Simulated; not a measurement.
## Structure relaxation of Ru3W

Method: DFT PBE, scalar-relativistic, plane waves, PAW. Cutoff 420 eV, Γ-centred k mesh, Gaussian smearing, no spin polarisation in the final step.

Ru3W was placed on the Cu3Au (L1_2) structure type (Pm-3m, No. 221), with W in place of Au, Ru in place of Cu, at a guessed volume.

```xyz
4
Lattice="3.8226 0.0000 0.0000 0.0000 3.8226 0.0000 0.0000 0.0000 3.8226" Properties=species:S:1:pos:R:3 pbc="T T T"
Ru    0.0000    1.9113    1.9113
Ru    1.9113    0.0000    1.9113
Ru    1.9113    1.9113    0.0000
W     0.0000    0.0000    0.0000
```

Cell and atoms relax at zero pressure; the relaxation can't lower the symmetry of the start. After a coarse first stage the cell is made exact in the group found at 0.06 Å.

Formation energies are uncorrected and refer to the elements' standard structures at the same level.

**Question.** What does it relax into?

**Answer.** It keeps Pm-3m (No. 221). The result has the Cu3Au (L1_2) structure. Conventional cell: a = 3.857 Å. Ru has 4 W at 2.73 Å and 8 Ru at 2.73 Å; W has 12 Ru at 2.73 Å.

```
Ru W
1.0
     3.85718    0.00000    0.00000
     0.00000    3.85718    0.00000
     0.00000    0.00000    3.85718
Ru W
3 1
Direct
  0.00000 0.50000 0.50000
  0.50000 0.00000 0.50000
  0.50000 0.50000 0.00000
  0.00000 0.00000 0.00000
```

**Question.** What are its volume, energy, density and gap?

**Answer.** The volume per atom is 14.35 Å³. The density is 14.09 g/cm³. The energy over the elements is -0.02 eV/atom and the gap on the 12×12×12 mesh is 0 eV (a metal).

The final run used a 12×12×12 mesh on its 4-atom cell and 0.10 eV smearing. The k mesh leaves about 4 meV/atom of noise in metals. Spin–orbit coupling is left out. A structure relaxed within its symmetry needn't be a true minimum.

Cost: 3 runs of about 0.39 core-minutes in all, on Intel Xeon 6975P-C (Granite Rapids) (shared hosts).